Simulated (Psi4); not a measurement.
# SiNH4O (SMILES N[SiH]O): UBLYP/6-311+G(d,p)

Aim: the vertical doublet–quartet gap of SiNH4O at UBLYP/6-311+G**, from 2 runs. 

The results are computed with Psi4 1.11.

2 further runs of the same task are left out: 2 set aside as unsound or not needed. Runs told in other sessions of the task aren't counted.

## Step 1: The structure to begin with

SiNH4O has 7 atoms, charge 0, and is taken as a doublet. As SMILES, `N[SiH]O`. The coordinates come from a PBE0-D4/def2-TZVP relaxation. This is one conformer, not always the lowest.

Bond lengths: N1–Si2 1.723 Å, Si2–O3 1.649 Å, N1–H4 1.008 Å, N1–H5 1.009 Å, Si2–H6 1.500 Å, O3–H7 0.961 Å. Angles: N1–Si2–O3 109.4°, N1–Si2–H6 104.3°, O3–Si2–H6 112.7°, Si2–N1–H4 120.5°, Si2–N1–H5 118.7°, Si2–O3–H7 115.8°, H4–N1–H5 110.8°.

## Step 2: The energy at UBLYP/6-311+G(d,p)

Input file job.inp:

```
memory 2.2 GB

molecule {
  0 2
  N
  Si 1 1.722728
  O 2 1.649459 1 109.41018
  H 1 1.008413 2 120.53013 3 -64.39333
  H 1 1.008827 4 110.77865 2 145.09283
  H 2 1.500098 3 112.71261 1 115.50188
  H 3 0.961323 2 115.83471 6 79.12854
  symmetry c1
  no_reorient
  no_com
}

set {
  reference            uks
  puream               true
  e_convergence        1e-09
  d_convergence        1e-08
  scf_type             pk
  dft_radial_points    99
  dft_spherical_points 590
  maxiter              100
}

e, wfn = energy("blyp/6-311+G**", return_wfn=True)
```

Run with:

```console
$ psi4 job.inp job.out -n 1
```

job.out:

```text
[...]
  Running in c1 symmetry.
[...]
  Nuclear repulsion =  111.033663723902194
[...]
  Multiplicity = 2
[...]
  Nalpha       = 17
  Nbeta        = 16
[...]
    Number of basis functions: 98
[...]
   @UKS iter   1:  -421.24347673990331    1.67112e-01   1.36546e-02 ADIIS/DIIS
[...]
   @UKS iter  13:  -421.91165171858916   -7.27596e-12   9.10140e-09 DIIS
[...]
   @S^2 Observed:                7.512950317E-01
[...]
    Orbital Energies [Eh]
    ---------------------
    Alpha Occupied:
       1A    -65.466084     2A    -18.768238     3A    -13.998728
       4A     -5.066858     5A     -3.485972     6A     -3.484944
       7A     -3.483241     8A     -0.915185     9A     -0.784346
      10A     -0.503562    11A     -0.457756    12A     -0.433266
      13A     -0.344087    14A     -0.315114    15A     -0.280068
      16A     -0.257658    17A     -0.154900
    Alpha Virtual:
      18A     -0.027552    19A     -0.014696    20A      0.014274
      21A      0.028342    22A      0.048557    23A      0.055217
      24A      0.077188    25A      0.085888    26A      0.104866
[...]
  @UKS Final Energy:  -421.91165171858916
   => Energetics <=
    Nuclear Repulsion Energy =            111.0336637239021940
    One-Electron Energy =                -802.5451690408826835
    Two-Electron Energy =                 307.5628260531353817
    DFT Exchange-Correlation Energy =     -37.9629724547441185
    Empirical Dispersion Energy =           0.0000000000000000
    VV10 Nonlocal Energy =                  0.0000000000000000
    Total Energy =                       -421.9116517185891553
  UHF NO Occupations:
  HONO-2 :   15  A 1.9999089
  HONO-1 :   16  A 1.9995343
[...]
 Multipole Moments:
 ------------------------------------------------------------------------------------
     Multipole            Electronic (a.u.)      Nuclear  (a.u.)        Total (a.u.)
 ------------------------------------------------------------------------------------
 L = 1.  Multiply by 2.5417464519 to convert [e a0] to [Debye]
 Dipole X            :          1.0749452           -1.2071784           -0.1322332
 Dipole Y            :         -0.4674401            0.6099995            0.1425594
 Dipole Z            :          1.6467396           -2.5995815           -0.9528419
 Magnitude           :                                                    0.9724795
[...]
```

Run time: 18 s. Hardware: 1 thread of Intel Xeon 6975P-C (Granite Rapids), shared host; peak memory 0.85 GiB.

## Step 3: The quartet: energy and gradient at UBLYP/6-311+G(d,p)

Input file h4nosi.json:

```json
{
 "schema_name": "qcschema_input",
 "schema_version": 1,
 "molecule": {
  "schema_name": "qcschema_molecule",
  "schema_version": 2,
  "symbols": ["N", "Si", "O", "H", "H", "H", "H"],
  "geometry": [-1.31317068, 1.03613683, -1.08697047, 0.55387873, 0.30046645, 1.47644302, 3.06683653, -1.27065185, 0.51079297, -0.67255353, 2.20738909, -2.44681739, -3.1857003, 1.27216363, -0.81806244, -1.13213492, -1.25080972, 3.14582708, 2.79849542, -2.42338478, -0.86738429],
  "molecular_charge": 0,
  "molecular_multiplicity": 4,
  "fix_symmetry": "c1"
 },
 "driver": "gradient",
 "model": {
  "method": "blyp",
  "basis": "6-311+G**"
 },
 "keywords": {
  "reference": "uks",
  "puream": true,
  "e_convergence": 1e-09,
  "d_convergence": 1e-08,
  "scf_type": "pk",
  "dft_radial_points": 99,
  "dft_spherical_points": 590,
  "maxiter": 100,
  "scf_properties": ["DIPOLE", "MULLIKEN_CHARGES", "WIBERG_LOWDIN_INDICES"]
 }
}
```

Run with:

```console
$ psi4 --qcschema h4nosi.json -n 1 --memory 2200MB
```

stdout:

```text
[...]
  Running in c1 symmetry.
[...]
  Nuclear repulsion =  111.033668838006434
[...]
  Multiplicity = 4
[...]
  Nalpha       = 18
  Nbeta        = 15
[...]
    Number of basis functions: 98
[...]
   @UKS iter   1:  -421.00954254701315    4.01044e-01   1.30607e-02 DIIS/ADIIS
[...]
   @UKS iter  18:  -421.68285497125891   -4.09273e-12   6.16028e-09 DIIS
[...]
   @S^2 Observed:                3.753730151E+00
[...]
    Orbital Energies [Eh]
    ---------------------
    Alpha Occupied:
       1A    -65.524014     2A    -18.837563     3A    -14.121858
       4A     -5.125804     5A     -3.544998     6A     -3.544368
       7A     -3.541601     8A     -0.979594     9A     -0.894164
      10A     -0.568946    11A     -0.545107    12A     -0.511551
      13A     -0.411393    14A     -0.401067    15A     -0.366907
      16A     -0.344022    17A     -0.212505    18A     -0.070937
    Alpha Virtual:
      19A     -0.053719    20A     -0.015646    21A      0.000627
      22A      0.006312    23A      0.013446    24A      0.042026
      25A      0.051075    26A      0.063872    27A      0.069328
[...]
  @UKS Final Energy:  -421.68285497125891
   => Energetics <=
    Nuclear Repulsion Energy =            111.0336688380064345
    One-Electron Energy =                -800.1277393217100098
    Two-Electron Energy =                 305.2457846807213855
    DFT Exchange-Correlation Energy =     -37.8345691682767082
    Empirical Dispersion Energy =           0.0000000000000000
    VV10 Nonlocal Energy =                  0.0000000000000000
    Total Energy =                       -421.6828549712589052
  UHF NO Occupations:
  HONO-2 :   16  A 1.0000000
  HONO-1 :   17  A 1.0000000
[...]
 Multipole Moments:
 ------------------------------------------------------------------------------------
     Multipole            Electronic (a.u.)      Nuclear  (a.u.)        Total (a.u.)
 ------------------------------------------------------------------------------------
 L = 1.  Multiply by 2.5417464519 to convert [e a0] to [Debye]
 Dipole X            :          2.2382879           -2.4866306           -0.2483427
 Dipole Y            :          0.1532308           -0.1750497           -0.0218189
 Dipole Z            :          1.7710790           -1.5405283            0.2305506
 Magnitude           :                                                    0.3395641
[...]
  Mulliken Charges: (a.u.)
   Center  Symbol    Alpha    Beta     Spin     Total
       1     N     3.43146  3.26675  0.16471  0.30179
       2    SI     8.51378  6.17297  2.34081 -0.68674
       3     O     3.99671  4.09372 -0.09700 -0.09043
       4     H     0.48944  0.33950  0.14995  0.17106
       5     H     0.50370  0.33896  0.16474  0.15734
       6     H     0.59003  0.44865  0.14138 -0.03868
       7     H     0.47488  0.33946  0.13541  0.18566
   Total alpha = 18.00000, Total beta = 15.00000, Total charge =  0.00000
  Wiberg Bond Indices using Orthogonal Lowdin Orbitals:
[...]
  -Total Gradient:
     Atom            X                  Y                   Z
    ------   -----------------  -----------------  -----------------
       1        0.012914685036     0.001014952628     0.020470598773
       2       -0.026949384607    -0.005167245669    -0.054121680309
       3       -0.016518957111     0.007792226365    -0.012791754188
       4       -0.013960115024    -0.021614977405     0.027520610779
       5        0.046084819359     0.003274712790     0.001545757292
       6        0.001472911533     0.001351937966    -0.003149191223
       7       -0.003060362190     0.013363283498     0.020524893454
[...]
```

The result, in JSON:

```text
{
 "driver": "gradient",
 "model": {
  "method": "blyp",
  "basis": "6-311+G**"
 },
 "success": true,
 "return_result": [0.012914685035720352, 0.0010149526283921295, 0.020470598773169497, -0.026949384606635558, -0.005167245668657894, -0.054121680309102416, -0.016518957111374022, 0.007792226365125415, -0.012791754188195281, -0.01396011502391882, -0.021614977404865177, 0.027520610778848625, 0.04608481935939773, 0.003274712790103891, 0.0015457572920547988, 0.0014729115327954678, 0.0013519379660143493, -0.0031491912230590113, -0.0030603621895921793, 0.013363283498273287, 0.020524893453555293],
 "properties": {
  "calcinfo_nbasis": 98,
  "calcinfo_nmo": 98,
  "calcinfo_nalpha": 18,
  "calcinfo_nbeta": 15,
  "calcinfo_natom": 7,
  "nuclear_repulsion_energy": 111.03366883800643,
  "return_energy": -421.6828549712589,
  "return_gradient": [0.012914685035720352, 0.0010149526283921295, 0.020470598773169497, -0.026949384606635558, -0.005167245668657894, -0.054121680309102416, -0.016518957111374022, 0.007792226365125415, -0.012791754188195281, -0.01396011502391882, -0.021614977404865177, 0.027520610778848625, 0.04608481935939773, 0.003274712790103891, 0.0015457572920547988, 0.0014729115327954678, 0.0013519379660143493, -0.0031491912230590113, -0.0030603621895921793, 0.013363283498273287, 0.020524893453555293],
  "scf_one_electron_energy": -800.12773932171,
  "scf_two_electron_energy": 305.2457846807214,
  "scf_xc_energy": -37.83456916827671,
  "scf_dipole_moment": [-0.2483427077078897, -0.021818927703085578, 0.23055064939827474],
  "scf_total_energy": -421.6828549712589,
  "scf_total_gradient": [0.012914685035720352, 0.0010149526283921295, 0.020470598773169497, -0.026949384606635558, -0.005167245668657894, -0.054121680309102416, -0.016518957111374022, 0.007792226365125415, -0.012791754188195281, -0.01396011502391882, -0.021614977404865177, 0.027520610778848625, 0.04608481935939773, 0.003274712790103891, 0.0015457572920547988, 0.0014729115327954678, 0.0013519379660143493, -0.0031491912230590113, -0.0030603621895921793, 0.013363283498273287, 0.020524893453555293],
  "scf_iterations": 18
 }
}
```

It took 27 s on 1 thread of Intel Xeon 6975P-C (Granite Rapids), shared host; peak memory 0.84 GiB.

## Step 4: Outcome

Level: UBLYP/6-311+G**.

| quantity | value |
| --- | --- |
| doublet: total energy | -421.91165 Eh |
| doublet: dipole moment | 2.47 D |
| doublet: HOMO energy (highest over α and β) | -4.22 eV |
| doublet: LUMO energy (lowest over α and β) | -2.82 eV |
| doublet: ⟨S²⟩ | 0.751 |
| quartet: total energy | -421.68285 Eh |
| quartet: dipole moment | 0.86 D |
| quartet: HOMO energy (highest over α and β) | -1.93 eV |
| quartet: ⟨S²⟩ | 3.754 |
| quartet: largest force on an atom | 3.120 eV/Å |
| vertical energy of the quartet above the doublet | 6.226 eV |

In words: At this shape the quartet lies 6.23 eV (601 kJ/mol) above the doublet.
